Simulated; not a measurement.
The input (input.yaml):

```yaml
crystal:
  periodic: [false, false, false]
  atoms:
    - { symbol: Si, position_ang: [0.38976, -0.017316, 0.108689] }
    - { symbol: "N", position_ang: [0.839778, -0.152378, 1.773184] }
    - { symbol: H, position_ang: [0.108306, -0.30871, 2.472524] }
    - { symbol: H, position_ang: [1.552357, 0.481618, 2.145772] }
    - { symbol: H, position_ang: [1.649125, 0.004957, -0.701599] }
    - { symbol: Cl, position_ang: [-0.682781, 1.715697, -0.416539] }
    - { symbol: H, position_ang: [-0.498446, -1.177168, -0.219131] }
basis:
  gaussian: { orbitals: def2-SVP }
hamiltonian:
  xc: pbe
neb:
  order_check: false
  images: 5
  f_tol: 0.05
  max_iterations: 60
  final_atoms:
    - { symbol: Si, position_ang: [-0.04324775, -0.40709297, -0.49991968] }
    - { symbol: "N", position_ang: [1.11912082, -0.06710659, 1.2034634] }
    - { symbol: H, position_ang: [1.16737892, -0.86967218, 1.84914553] }
    - { symbol: H, position_ang: [0.69128879, 0.733732, 1.69568879] }
    - { symbol: H, position_ang: [2.08207063, 0.20231414, 0.95716751] }
    - { symbol: Cl, position_ang: [-0.48319944, 1.73623587, -0.53891366] }
    - { symbol: H, position_ang: [-1.17531298, -0.78171027, 0.4962681] }
  initial_path:
    images:
      - { positions_ang: [[0.38976, -0.017316, 0.108689], [0.839778, -0.152378, 1.773184], [0.108306, -0.30871, 2.472524], [1.552357, 0.481618, 2.145772], [1.649125, 0.004957, -0.701599], [-0.682781, 1.715697, -0.416539], [-0.498446, -1.177168, -0.219131]] }
      - { positions_ang: [[0.2622363, -0.01220779, 0.07098795], [0.93634833, -0.10072017, 1.7404834], [0.15482933, -0.29552083, 2.38073103], [1.70189544, 0.41312551, 2.16817113], [1.64555636, 0.00364063, -0.36657141], [-0.78579319, 1.72158451, -0.51977711], [-0.55697357, -1.18320187, -0.31112499]] }
      - { positions_ang: [[0.13471259, -0.00709957, 0.0332869], [1.03291866, -0.04906233, 1.7077828], [0.20135266, -0.28233167, 2.28893805], [1.85143388, 0.34463303, 2.19057025], [1.64198773, 0.00232427, -0.03154382], [-0.88880537, 1.72747201, -0.62301521], [-0.61550114, -1.18923573, -0.40311897]] }
      - { positions_ang: [[0.00718889, -0.00199136, -0.00441416], [1.12948899, 0.0025955, 1.6750822], [0.24787598, -0.2691425, 2.19714508], [2.00097232, 0.27614054, 2.21296938], [1.63841909, 0.0010079, 0.30348378], [-0.99181756, 1.73335952, -0.72625332], [-0.67402872, -1.1952696, -0.49511296]] }
      - { positions_ang: [[-0.00962332, -0.13702523, -0.16958266], [1.12603294, -0.02063853, 1.51787593], [0.55437696, -0.46931906, 2.08114523], [1.56441114, 0.42867103, 2.04054252], [1.78630294, 0.06810998, 0.52137836], [-0.82227819, 1.7343183, -0.66380676], [-0.84112347, -1.05741649, -0.16465261]] }
      - { positions_ang: [[-0.02643554, -0.2720591, -0.33475117], [1.12257688, -0.04387256, 1.36066967], [0.86087794, -0.66949562, 1.96514538], [1.12784996, 0.58120151, 1.86811565], [1.93418679, 0.13521206, 0.73927293], [-0.65273881, 1.73527709, -0.60136021], [-1.00821822, -0.91956338, 0.16580775]] }
      - { positions_ang: [[-0.04324775, -0.40709297, -0.49991968], [1.11912082, -0.06710659, 1.2034634], [1.16737892, -0.86967218, 1.84914553], [0.69128879, 0.733732, 1.69568879], [2.08207063, 0.20231414, 0.95716751], [-0.48319944, 1.73623587, -0.53891366], [-1.17531298, -0.78171027, 0.4962681]] }
```

Launched with:

```bash
$ dft run input.yaml --threads 1 --pin off --max-ram 2048MiB --backend cpu --events-out ev --progress --plain --runs-dir out
```

Hardware: 1 thread of Arm Neoverse V1, with other jobs on the host.

Roughly how long does this run take, and how much memory?

2.4 min, with a peak of 0.12 GiB, for 17 band iterations.
